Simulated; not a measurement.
Born–Oppenheimer molecular dynamics of BH3O (5 atoms, charge 0, multiplicity 1). It starts from a relaxed structure.

Method: RKS r2SCAN/def2-SVP.

```json
{
 "ensemble": "NVT, Nosé–Hoover chain",
 "time step": "0.5 fs",
 "steps asked": "500",
 "set temperature": "500 K",
 "thermostat": "time constant 50 fs, chain length 5",
 "masses": "H 10 u",
 "seed": "253712"
}
```

Frames 5 fs apart, positions in Å, forces in eV/Å.

Velocities at 70 fs (Å/ps):

```
B 0.28 2.12 -2.04
H 2.71 -0.92 -6.17
O 3.49 0.89 -1.74
H -0.88 -2.84 7.01
H -7.72 0.06 4.15
```

```xyz
5
Properties=species:S:1:pos:R:3:forces:R:3 time_fs=70 energy_less_start_eV=0.224 T=289
B -0.038 -0.074 -0.136 -2.15 0.79 2.14
H 0.267 -0.171 1.087 -0.85 0.10 -0.64
O 0.966 -0.326 -0.928 1.06 -0.53 -1.92
H 1.684 -0.680 -0.405 0.65 -0.01 -0.01
H -1.179 0.273 -0.593 1.29 -0.34 0.43
5
Properties=species:S:1:pos:R:3:forces:R:3 time_fs=75 energy_less_start_eV=0.181 T=436
B -0.057 -0.056 -0.128 -0.26 0.12 0.16
H 0.271 -0.174 1.050 -0.77 0.13 0.04
O 0.990 -0.325 -0.948 -0.24 -0.33 0.07
H 1.685 -0.694 -0.372 -0.02 0.34 -0.58
H -1.202 0.269 -0.566 1.29 -0.26 0.31
5
Properties=species:S:1:pos:R:3:forces:R:3 time_fs=80 energy_less_start_eV=0.272 T=238
B -0.083 -0.034 -0.114 1.76 -0.64 -1.64
H 0.256 -0.175 1.011 -0.52 0.10 0.98
O 1.012 -0.329 -0.968 -1.48 0.00 1.63
H 1.686 -0.700 -0.350 -0.37 0.52 -0.92
H -1.196 0.259 -0.531 0.61 0.02 -0.04
5
Properties=species:S:1:pos:R:3:forces:R:3 time_fs=85 energy_less_start_eV=0.247 T=322
B -0.073 -0.025 -0.133 1.93 -0.88 -1.08
H 0.227 -0.173 0.994 -0.31 0.10 1.17
O 1.014 -0.334 -0.968 -1.48 0.17 1.10
H 1.680 -0.694 -0.349 -0.08 0.35 -0.68
H -1.174 0.249 -0.496 -0.06 0.26 -0.52
5
Properties=species:S:1:pos:R:3:forces:R:3 time_fs=90 energy_less_start_eV=0.206 T=464
B -0.025 -0.033 -0.173 -0.96 -0.18 1.71
H 0.190 -0.169 1.003 -0.11 0.11 0.54
O 0.996 -0.337 -0.952 0.45 -0.21 -1.27
H 1.672 -0.679 -0.364 0.59 0.00 -0.19
H -1.151 0.244 -0.471 0.03 0.27 -0.79
5
Properties=species:S:1:pos:R:3:forces:R:3 time_fs=95 energy_less_start_eV=0.272 T=314
B 0.003 -0.046 -0.178 -2.92 0.43 3.03
H 0.149 -0.161 1.026 0.20 0.05 0.16
O 0.983 -0.344 -0.955 1.74 -0.53 -2.28
H 1.677 -0.664 -0.385 0.92 -0.18 -0.05
H -1.127 0.246 -0.465 0.07 0.24 -0.86
5
Properties=species:S:1:pos:R:3:forces:R:3 time_fs=100 energy_less_start_eV=0.116 T=745
B -0.021 -0.053 -0.124 0.26 -0.34 -0.21
H 0.111 -0.153 1.056 0.41 -0.07 0.56
O 0.991 -0.357 -0.986 -0.69 0.17 0.75
H 1.704 -0.652 -0.408 0.52 -0.07 -0.32
H -1.101 0.254 -0.479 -0.51 0.32 -0.78
5
Properties=species:S:1:pos:R:3:forces:R:3 time_fs=105 energy_less_start_eV=0.193 T=571
B -0.045 -0.066 -0.071 1.66 -0.50 -2.31
H 0.082 -0.146 1.099 0.47 -0.16 0.71
O 0.991 -0.368 -1.008 -1.43 0.34 2.78
H 1.743 -0.642 -0.441 -0.17 0.11 -0.71
H -1.086 0.269 -0.511 -0.53 0.21 -0.47
5
Properties=species:S:1:pos:R:3:forces:R:3 time_fs=110 energy_less_start_eV=0.101 T=822
B -0.037 -0.089 -0.064 0.57 0.08 -1.31
H 0.064 -0.143 1.157 0.36 -0.17 -0.39
O 0.972 -0.376 -0.992 -0.57 0.11 2.28
H 1.780 -0.629 -0.489 -0.49 0.12 -0.61
H -1.083 0.289 -0.556 0.13 -0.14 0.03
5
Properties=species:S:1:pos:R:3:forces:R:3 time_fs=115 energy_less_start_eV=0.130 T=755
B -0.019 -0.110 -0.081 -1.79 0.97 1.51
H 0.054 -0.143 1.207 0.25 -0.17 -1.47
O 0.945 -0.382 -0.943 1.28 -0.35 -0.33
H 1.806 -0.613 -0.553 -0.32 -0.03 -0.07
H -1.076 0.306 -0.600 0.57 -0.42 0.36
5
Properties=species:S:1:pos:R:3:forces:R:3 time_fs=120 energy_less_start_eV=0.188 T=603
B -0.036 -0.111 -0.070 -1.66 0.99 2.07
H 0.051 -0.148 1.223 0.04 -0.10 -1.52
O 0.935 -0.392 -0.898 1.02 -0.24 -1.58
H 1.825 -0.598 -0.618 0.25 -0.24 0.55
H -1.057 0.314 -0.636 0.35 -0.41 0.48
5
Properties=species:S:1:pos:R:3:forces:R:3 time_fs=125 energy_less_start_eV=0.185 T=605
B -0.084 -0.092 -0.019 1.30 -0.01 -0.52
H 0.048 -0.155 1.205 -0.18 0.01 -0.46
O 0.938 -0.405 -0.874 -1.16 0.44 -0.36
H 1.849 -0.588 -0.670 0.31 -0.27 0.85
H -1.031 0.312 -0.660 -0.27 -0.18 0.50
```

Of the whole run (250 fs, mean temperature of the second half 495 K): The conserved energy stayed within 0.15 meV per atom of its start (net change 0.017 meV per atom), so the integration is sound. A run of 0.25 ps of so small a system gives no equilibrium averages.

The run took 5.7 min on 1 thread of AMD EPYC 7R43 64-Core Processor (Zen 3), on a shared host, peak memory 0.11 GiB.
